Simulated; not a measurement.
Input for the program: R-CCSD(T)/6-31G on AlCl, a point of a bond scan (R = 2.160 Å).

Input:
```yaml
crystal:
  periodic: [false, false, false]
  atoms:
    - {symbol: Al, position_ang: [-0.00000000, -0.00000000, -1.22410432]}
    - {symbol: Cl, position_ang: [0.00000000, 0.00000000, 0.93607978]}
basis:
  gaussian:
    orbitals: 6-31G
    pivot_positions_ang: [[-0.00000000, -0.00000000, -1.22410432], [0.00000000, 0.00000000, 0.93607978]]
magnetization: {spin_polarized: false}
correlation: {method: ccsd_t, electrons: outside_noble_gas}
scf: {lower_state_search: off}
output: {orbitals: {seedname: ./end}}
```

The log:

```
WARN dft: RAYON_NUM_THREADS=1 ignored (pool sized by the plan → 1); use --threads N
Functional definition: HF
these checks for a lower state are left out or cut short: stability, starts, cluster_reference, orbital_swaps, neighbouring_geometries, increment
integrals: 0.00 GiB planned
293 factors; integrals over basis functions are off by at most 6.3e-5 eV
mean field: 0.05 GiB planned
mean field evaluation 1: about -19085.9130 eV, gradient 1.2e1 eV
mean field evaluation 2: about -19085.9145 eV, gradient 1.2e1 eV
mean field evaluation 4: about -19086.5565 eV, gradient 5.3e-1 eV
mean field evaluation 8: about -19086.5598 eV, gradient 1.6e-5 eV
mean field -19086.55979199 eV, -701.4181350209 hartree, gradient 3.1e-6 eV, S^2 0.000000; 0 other end points of the search recorded, 0 dependent functions left out
10 core orbitals not correlated
reference -19086.55979199 eV, -701.4181350209 hartree; 5, 5 occupied and 11, 11 virtual orbitals, 293 factors
second order -1.83994469 eV of doubles, -0.00000000 eV of singles
coupled cluster: 0.04 GiB planned
cycle   1  -2.11285182 eV  change   -2.7e-1 eV  update   7.5e-2
cycle   2  -2.27111497 eV  change   -1.6e-1 eV  update   2.9e-2
cycle   3  -2.30806533 eV  change   -3.7e-2 eV  update   1.1e-2
cycle   4  -2.30649346 eV  change    1.6e-3 eV  update   2.3e-3
cycle   5  -2.30659933 eV  change   -1.1e-4 eV  update   5.3e-4
cycle   6  -2.30660064 eV  change   -1.3e-6 eV  update   1.5e-4
cycle   7  -2.30655879 eV  change    4.2e-5 eV  update   4.7e-5
cycle   8  -2.30656851 eV  change   -9.7e-6 eV  update   1.5e-5
cycle   9  -2.30656872 eV  change   -2.1e-7 eV  update   4.6e-6
perturbative correction -0.04795450 eV, -0.0017622952 hartree
Total energy: -19088.91431521 eV, -701.5046621530 hartree
Checks for a lower state left out: stability, starts, cluster_reference, orbital_swaps, neighbouring_geometries, increment
```

Self-consistency was reached.

Cost: roughly 0.4 core-seconds.
